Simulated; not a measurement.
Input file:

```yaml
crystal:
  periodic: [false, false, false]
  atoms:
    - {symbol: B, position_ang: [-2.304176, 0.000000, 0.000000]}
    - {symbol: H, position_ang: [-2.900909, 1.033571, 0.000000]}
    - {symbol: H, position_ang: [-2.900909, -1.033571, 0.000000]}
    - {symbol: H, position_ang: [-0.659176, 0.000000, 0.000000]}
    - {symbol: Si, position_ang: [1.118824, 0.000000, 0.000000]}
basis:
  gaussian: {orbitals: "6-31G*"}
magnetization: {spin_polarized: false, initial_magnetization: 2}
correlation: {method: sc_nevpt2, electrons: all, active_space: {window: {electrons: 4, orbitals: 6}}}
output: {forces: true}
```

```sh
$ dft run in.yaml --threads 1 --pin off --events-out ev --progress --plain --max-ram 2393MiB
```

The program prints:

```
400 factors; integrals over basis functions are off by at most 8.9e-4 eV
mean field evaluation 1: about -8574.8781 eV, gradient 1.2e1 eV
mean field evaluation 2: about -8574.8922 eV, gradient 1.3e1 eV
mean field evaluation 4: about -8576.0619 eV, gradient 1.2e0 eV
mean field evaluation 8: about -8576.0752 eV, gradient 8.4e-2 eV
mean field evaluation 16: about -8571.6891 eV, gradient 1.9e1 eV
mean field evaluation 32: about -8575.2462 eV, gradient 2.5e-6 eV
mean field evaluation 64: about -8575.9589 eV, gradient 3.3e0 eV
mean field evaluation 96: about -8574.4674 eV, gradient 7.2e-1 eV
mean field evaluation 128: about -8576.0742 eV, gradient 3.6e-1 eV
mean field evaluation 160: about -8574.9562 eV, gradient 2.6e0 eV
mean field evaluation 192: about -8575.2741 eV, gradient 2.0e-6 eV
mean field -8576.07528996 eV, -315.1649538334 hartree, gradient 2.1e-6 eV, S^2 2.000000; 17 other end points of the search recorded, 0 dependent functions left out
reference -8576.07528996 eV, -315.1649538334 hartree; 12, 10 occupied and 28, 30 virtual orbitals, 400 factors
state -8576.80919992 eV, -315.1919245268 hartree
state -8576.80919992 eV, -315.1919245268 hartree; corrected -8580.04428879 eV, -315.3108118503 hartree
the calculation of the forces begins
Total energy: -8580.04428879 eV, -315.3108118503 hartree
Atom 0 at    -2.304176     0.000000     0.000000 Å, force     1.949909     0.000000    -0.000000 eV/Å
Atom 1 at    -2.900909     1.033571     0.000000 Å, force     0.635821     0.074925     0.000000 eV/Å
Atom 2 at    -2.900909    -1.033571     0.000000 Å, force     0.635821    -0.074925     0.000000 eV/Å
Atom 3 at    -0.659176     0.000000     0.000000 Å, force    -3.477636     0.000000    -0.000000 eV/Å
Atom 4 at     1.118824     0.000000     0.000000 Å, force     0.256086    -0.000000     0.000000 eV/Å
Dipole moment:    -0.677658    -0.000000     0.000000 e Å
```

Natural occupations: 1.9440 1.0000 0.9973 0.0485 0.0069 0.0033.

Forces (eV/Å):
```
B    1.950  0.000  0.000
H    0.636  0.075  0.000
H    0.636 -0.075  0.000
H   -3.478  0.000  0.000
Si   0.256  0.000  0.000
```

Ran on 1 thread of Arm Neoverse V1, shared host: 2.6 s wall, 0.17 GiB peak host memory.
